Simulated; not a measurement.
Start from `CCC(C)S` and change one atom or group to get `CCC(C)F`.

PBE0-D4/def2-TZVP geometries, multiplicity 1. Each molecule was computed in one conformer, which needn't be the lowest.

| property | `CCC(C)S` |
| --- | --- |
| HOMO–LUMO gap (PBE0/def2-TZVPP) / eV | 7.33 |
| LUMO energy (ωB97M-V/def2-TZVPP) / eV | 2.28 |
| HOMO energy (B3LYP/def2-TZVPP) / eV | -6.49 |
| size of the dipole moment (ωB97M-V/def2-TZVPP) / D | 1.65 |
| HOMO energy (PBE/def2-TZVPP) / eV | -5.49 |
| HOMO energy (ωB97M-V/def2-TZVPP) / eV | -8.98 |

Task: Give the same properties after the change, and the shifts. (Best estimate.)

Result: Computed: 
```json
{"property": "HOMO–LUMO gap (PBE0/def2-TZVPP) / eV", "`CCC(C)F`": "10.26", "shift": "2.93"}
{"property": "LUMO energy (ωB97M-V/def2-TZVPP) / eV", "`CCC(C)F`": "2.69", "shift": "0.41"}
{"property": "HOMO energy (B3LYP/def2-TZVPP) / eV", "`CCC(C)F`": "-8.79", "shift": "-2.30"}
{"property": "size of the dipole moment (ωB97M-V/def2-TZVPP) / D", "`CCC(C)F`": "1.82", "shift": "0.17"}
{"property": "HOMO energy (PBE/def2-TZVPP) / eV", "`CCC(C)F`": "-7.40", "shift": "-1.91"}
{"property": "HOMO energy (ωB97M-V/def2-TZVPP) / eV", "`CCC(C)F`": "-11.36", "shift": "-2.38"}
```

With PBE0 the HOMO falls by 2.26 eV and the LUMO rises by 0.67 eV, so the gap widens by about 2.93 eV. PBE moves the HOMO by -1.91 eV and ωB97M-V by -2.38 eV. The zero-point energy changes by -18.8 kJ/mol with -3 modes. Dipoles are sizes alone; their direction can turn.

B3LYP here is the variant with VWN-RPA as its local correlation; programs differ in this.

Positive LUMOs are unbound, so they and the gaps depend on the basis.

Wall times of runs on species here (14 to 15 atoms): PBE0-D4/def2-TZVPP single point (2 runs), 3.3 to 3.7 s each; B97M-V/def2-TZVPP single point (2 runs), 9.5 to 11 s each; wB97M-V/def2-TZVPP single point (2 runs), 13 to 14 s each; PBE0-D4/def2-TZVP relaxation (2 runs), 23 to 29 s each; PBE0-D4/def2-TZVP vibrational analysis (2 runs), 3.2 to 4.3 min each. They ran on 4 threads of Intel Xeon (where recorded). Some hosts were shared with other jobs. The program was a development build.
